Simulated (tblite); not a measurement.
# C2H3Cl2F (SMILES FC(Cl)CCl): GFN2-xTB

What is the vertical singlet–triplet gap of C2H3Cl2F at GFN2-xTB? The job is set up through a Python script.

Program for the calculation: tblite 0.8.0.

20 further runs of the same task are left out: 20 set aside as unsound or not needed.

## (1) The system as given

C2H3Cl2F: 8 atoms, total charge 0, spin state singlet. SMILES: `FC(Cl)CCl`. Geometry: relaxed at GFN2-xTB. This is one conformer, not always the lowest.

Bond lengths: F1–C2 1.353 Å, C2–Cl3 1.789 Å, C2–C4 1.516 Å, C4–Cl5 1.783 Å, C2–H6 1.096 Å, C4–H7 1.089 Å, C4–H8 1.090 Å. Some angles: F1–C2–Cl3 107.9°, F1–C2–C4 110.9°, Cl3–C2–C4 109.1°, C2–C4–Cl5 109.7°, F1–C2–H6 107.7°, Cl3–C2–H6 108.1°, C4–C2–H6 113.1°, C2–C4–H7 110.3°, C2–C4–H8 110.3°, Cl5–C4–H7 107.9°.

## (2) Energy and forces at GFN2-xTB

geom.xyz reads:

```xyz
8

F     -0.453650    -0.277540     1.662460
C      0.387690    -0.036960     0.629970
Cl     1.561650    -1.384560     0.551400
C     -0.371320     0.035320    -0.680510
Cl    -1.326660     1.539430    -0.738290
H      0.939520     0.882240     0.858090
H      0.323520     0.047420    -1.518490
H     -1.060760    -0.805350    -0.764630
```

xtb_job.py reads:

```python
"""GFN2-xTB energy and gradient"""
import json
import numpy as np
from tblite.interface import Calculator
from tblite.interface import symbols_to_numbers

symbols = list(map(str, np.loadtxt("geom.xyz", skiprows=2, usecols=0, dtype=str, ndmin=1)))
numbers = np.array(symbols_to_numbers(symbols))
positions = np.loadtxt("geom.xyz", skiprows=2, usecols=(1, 2, 3), ndmin=2) / 0.5291772

tb = Calculator("GFN2-xTB", numbers, positions, charge=0, uhf=0)
tb.set("verbosity", 0)
tb.set("accuracy", 0.1)
tb.add("spin-polarization", 1.0)
wfn = tb.singlepoint()

print(f"E(total): {wfn.get('energy') * 2625.4996:.8f} kJ/mol")
eps = np.atleast_2d(wfn.get("orbital-energies")) * 27.211386
occ = np.atleast_2d(wfn.get("orbital-occupations"))
filled = occ.sum(axis=0) if eps.shape[0] == 1 else occ[0]
homo = np.nonzero(filled > 0.5)[0].max()
print(f"HOMO {eps[0, homo]:.4f} eV")
if homo + 1 < eps.shape[1]:
    print(f"LUMO {eps[0, homo + 1]:.4f} eV, gap {eps[0, homo + 1] - eps[0, homo]:.4f} eV")
mu = wfn.get("dipole") * 2.541746
print(f"|mu|: {np.linalg.norm(mu):.4f} D, components " + " ".join(f"{c:.4f}" for c in mu))
q = wfn.get("charges")
g = wfn.get("gradient")
print("atom     charge      dE/dx        dE/dy        dE/dz   (Eh/bohr)")
for i, s in enumerate(symbols):
    print(f"{s:<2}{i + 1:<3} {q[i]:9.4f} {g[i, 0]:12.7f} {g[i, 1]:12.7f} {g[i, 2]:12.7f}")
print(f"gradient norm {np.linalg.norm(g):.6f} Eh/bohr")
out = {k: np.asarray(wfn.get(k)).tolist() for k in ("energy", "gradient", "charges", "dipole", "orbital-energies", "orbital-occupations")}
out.update(symbols=symbols, positions=(positions * 0.529177210903).tolist())
json.dump(out, open("results.json", "w"))
```

Run with:

```console
$ python xtb_job.py
```

Log:

```text
E(total): -51551.79237215 kJ/mol
HOMO -11.9107 eV
LUMO -5.8371 eV, gap 6.0737 eV
|mu|: 1.6601 D, components 0.8351 0.0657 -1.4333
atom     charge      dE/dx        dE/dy        dE/dz   (Eh/bohr)
F 1     -0.1997    0.0001307    0.0000358   -0.0001055
C 2      0.2174   -0.0002738   -0.0000154    0.0000168
Cl3     -0.1560    0.0000266   -0.0000952    0.0000272
C 4      0.0077    0.0001218    0.0001882    0.0000423
Cl5     -0.1581   -0.0000018   -0.0000784    0.0000232
H 6      0.0914    0.0000753    0.0000706   -0.0000156
H 7      0.0950   -0.0000269    0.0000026    0.0000720
H 8      0.1022   -0.0000518   -0.0001083   -0.0000603
gradient norm 0.000457 Eh/bohr
```

It took 0.35 s on 1 thread of Intel Xeon at 2.50GHz (Skylake/Cascade Lake), shared host.

## (3) The triplet

geom.xyz is that of step 2.

calc.py reads:

```python
"""GFN2-xTB energy and gradient"""
import json
import numpy as np
from tblite.interface import Calculator
from tblite.interface import symbols_to_numbers

symbols = list(map(str, np.loadtxt("geom.xyz", skiprows=2, usecols=0, dtype=str, ndmin=1)))
numbers = np.array(symbols_to_numbers(symbols))
positions = np.loadtxt("geom.xyz", skiprows=2, usecols=(1, 2, 3), ndmin=2) / 0.52917721

calculator = Calculator("GFN2-xTB", numbers, positions, charge=0, uhf=2)
calculator.set("accuracy", 0.1)
calculator.add("spin-polarization", 1.0)
wfn = calculator.singlepoint()

print(f"Total energy: {wfn.get('energy') * 2625.4996:.8f} kJ/mol")
eps = np.atleast_2d(wfn.get("orbital-energies")) * 27.211386
occ = np.atleast_2d(wfn.get("orbital-occupations"))
filled = occ.sum(axis=0) if eps.shape[0] == 1 else occ[0]
homo = np.nonzero(filled > 0.5)[0].max()
print(f"HOMO {eps[0, homo]:.4f} eV")
if homo + 1 < eps.shape[1]:
    print(f"LUMO {eps[0, homo + 1]:.4f} eV, gap {eps[0, homo + 1] - eps[0, homo]:.4f} eV")
mu = wfn.get("dipole") * 2.541746
print(f"|mu|: {np.linalg.norm(mu):.4f} D, components " + " ".join(f"{c:.4f}" for c in mu))
q = wfn.get("charges")
g = wfn.get("gradient")
print("atom     charge      dE/dx        dE/dy        dE/dz   (Eh/bohr)")
for i, s in enumerate(symbols):
    print(f"{s:<2}{i + 1:<3} {q[i]:9.4f} {g[i, 0]:12.7f} {g[i, 1]:12.7f} {g[i, 2]:12.7f}")
print(f"gradient norm {np.linalg.norm(g):.6f} Eh/bohr")
out = {k: np.asarray(wfn.get(k)).tolist() for k in ("energy", "gradient", "charges", "dipole", "orbital-energies", "orbital-occupations")}
out.update(symbols=symbols, positions=(positions * 0.529177210903).tolist())
json.dump(out, open("results.json", "w"))
```

Run with:

```console
$ python calc.py
```

Log:

```text
------------------------------------------------------------
  cycle        total energy    energy error   density error
------------------------------------------------------------
      1     -19.32238943608  -1.9403511E+01   1.4734172E-01
      2     -19.28465721897   3.7732217E-02   1.6714748E-01
      3     -19.30178613556  -1.7128917E-02   1.5022105E-01
      4     -19.39865240867  -9.6866273E-02   7.5876669E-02
      5     -19.36375479620   3.4897612E-02   9.3781304E-02
      6     -19.41064939933  -4.6894603E-02   5.0096931E-02
      7     -19.41777506110  -7.1256618E-03   2.9728382E-02
      8     -19.40989322699   7.8818341E-03   4.0712268E-02
      9     -19.41803698804  -8.1437611E-03   1.9515870E-02
     10     -19.41413449942   3.9024886E-03   3.0431296E-02
     11     -19.41793353656  -3.7990371E-03   1.5403399E-02
     12     -19.41940682699  -1.4732904E-03   4.3218650E-03
     13     -19.41940481454   2.0124579E-06   2.7892912E-03
     14     -19.41935307129   5.1743245E-05   3.5456720E-03
     15     -19.41939360791  -4.0536622E-05   2.3115238E-03
     16     -19.41940116235  -7.5544330E-06   1.7099620E-03
     17     -19.41941141832  -1.0255969E-05   6.9379366E-04
     18     -19.41941097888   4.3943482E-07   7.6454673E-04
     19     -19.41941166274  -6.8385950E-07   6.5708146E-04
     20     -19.41941333089  -1.6681509E-06   2.8399551E-04
     21     -19.41941365985  -3.2896234E-07   9.7026377E-05
     22     -19.41941367976  -1.9902753E-08   3.6423000E-05
     23     -19.41941367675   3.0094398E-09   2.7481217E-05
     24     -19.41941367945  -2.7062619E-09   1.4158514E-05
     25     -19.41941368039  -9.3655217E-10   1.0665107E-06
------------------------------------------------------------

 total:                                   0.040 sec
Total energy: -50985.66285010 kJ/mol
HOMO -6.3678 eV
LUMO -5.1060 eV, gap 1.2618 eV
|mu|: 1.6135 D, components 0.4294 0.3558 -1.5141
atom     charge      dE/dx        dE/dy        dE/dz   (Eh/bohr)
F 1     -0.2171    0.0035259    0.0010719   -0.0043903
C 2      0.1713    0.0647427   -0.0592721    0.0221886
Cl3     -0.0898   -0.0695065    0.0743850   -0.0035873
C 4     -0.0322   -0.0552167    0.0657681   -0.0274774
Cl5     -0.0429    0.0570751   -0.0815925    0.0121256
H 6      0.0661   -0.0013305    0.0016094    0.0017497
H 7      0.0675    0.0002227   -0.0020965    0.0003677
H 8      0.0772    0.0004872    0.0001267   -0.0009767
gradient norm 0.191864 Eh/bohr
```

It took 0.36 s on 1 thread of Intel Xeon at 2.50GHz (Skylake/Cascade Lake), shared host.

## (4) What came out

At GFN2-xTB:

| quantity | value |
| --- | --- |
| singlet: total energy | -19.63504 Eh |
| singlet: dipole moment | 1.66 D |
| singlet: HOMO energy | -11.91 eV |
| singlet: LUMO energy | -5.84 eV |
| singlet: HOMO–LUMO gap | 6.07 eV |
| singlet: largest force on an atom | 0.014 eV/Å |
| triplet: total energy | -19.41941 Eh |
| triplet: dipole moment | 1.61 D |
| triplet: HOMO energy (as the program lists it) | -6.37 eV |
| triplet: LUMO energy (as the program lists it) | -5.11 eV |
| triplet: largest force on an atom | 5.238 eV/Å |
| vertical energy of the triplet above the singlet | 5.868 eV |

**Reading.** At this shape the triplet lies 5.87 eV (135 kcal/mol) above the singlet. Mulliken charges (triplet) run from -0.22 on F1 to +0.17 on C2.
